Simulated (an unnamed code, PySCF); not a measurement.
System: sum formula H5Si2O3, charge 0, multiplicity 2. It need not be the lowest isomer of its formula. 
Coordinates optimised at B3LYP-D3(BJ)/def2-TZVP (unnamed code):
```xyz
10

O     -0.5528    -1.6087    -0.5511
Si    -0.3412    -0.1350     0.1346
O     -1.6226     0.8275    -0.2247
O     -0.3325    -0.1806     1.7872
Si     1.6402     0.6508    -0.8037
H     -1.4043    -2.0434    -0.4407
H     -1.9287     1.4170     0.4701
H      0.3884    -0.6426     2.2230
H      2.8006    -0.2643    -0.6463
H      2.0203     2.0072    -0.3293
```
Charge 0, spin multiplicity 2.


Wanted: enthalpy of formation at 298 K (from the atomisation energy, B3LYP-D3(BJ)/def2-TZVP harmonic zero-point and thermal terms from PySCF, and the atoms' enthalpies of formation in the G2/97 table, which holds older values for B and Si; no spin-orbit terms, and no core term in the frozen-core levels), in kcal/mol. Cores are frozen in the correlated levels unless marked. Open shells are spin-unrestricted. Spin-orbit coupling is left out. Non-relativistic. The coupled-cluster limit lacks core correlation, which all-electron functionals hold. CBS marks a two-point X^-3 extrapolation of the correlation energy; Hartree-Fock from the larger set. The bracket is a focal-point correction in the basis named.

```
level                                                                 program  enthalpy of formation at 298 K (kcal/mol)  minus last row
-------------------------------------------------------------  --------------  -----------------------------------------  --------------
HF/6-31G                                                              unnamed                                      212.2           403.9
SVWN5/def2-TZVPD                                                      unnamed                                     -313.1          -121.4
revPBE-D4/def2-TZVPD                                          unnamed + dftd4                                     -169.2            22.5
B3LYP-D3(BJ)/def2-TZVPD                                       unnamed + dftd3                                     -179.3            12.4
B3LYP/def2-TZVPD                                                      unnamed                                     -169.9            21.8
PBE0/def2-SVP                                                         unnamed                                     -153.2            38.5
PBE0/def2-TZVPD                                                       unnamed                                     -168.2            23.5
r2SCANh-D4/def2-TZVPD                                         unnamed + dftd4                                     -179.6            12.1
CAM-B3LYP/def2-TZVPD                                                  unnamed                                     -181.4            10.3
B2PLYP-D3(BJ)/def2-TZVPD                                      unnamed + dftd3                                     -174.3            17.4
B2PLYP/def2-TZVPD                                                     unnamed                                     -169.6            22.1
RPA@PBE/cc-pV(T+d)Z                                                   unnamed                                     -118.8            72.9
MP2/cc-pV(D+d)Z                                                       unnamed                                     -111.9            79.8
RI-MP2/cc-pV(Q+d)Z                                                    unnamed                                     -200.5            -8.8
SCS-MP2/cc-pV(Q+d)Z                                                   unnamed                                     -195.3            -3.6
CCSD/STO-3G                                                           unnamed                                      -36.5           155.2
CCSD/6-31G*                                                           unnamed                                      -68.8           122.9
CCSD(T)/6-31G                                                         unnamed                                       42.2           233.9
CCSD(T)/cc-pVTZ                                                       unnamed                                     -154.6            37.1
RI-MP2/CBS(cc-pV(T+d)Z,cc-pV(Q+d)Z)+[CCSD(T)-MP2]/cc-pV(Q+d)Z         unnamed                                     -191.6             0.1
CCSD(T)/CBS(cc-pV(T+d)Z,cc-pV(Q+d)Z)                                  unnamed                                     -191.7             0.0
```
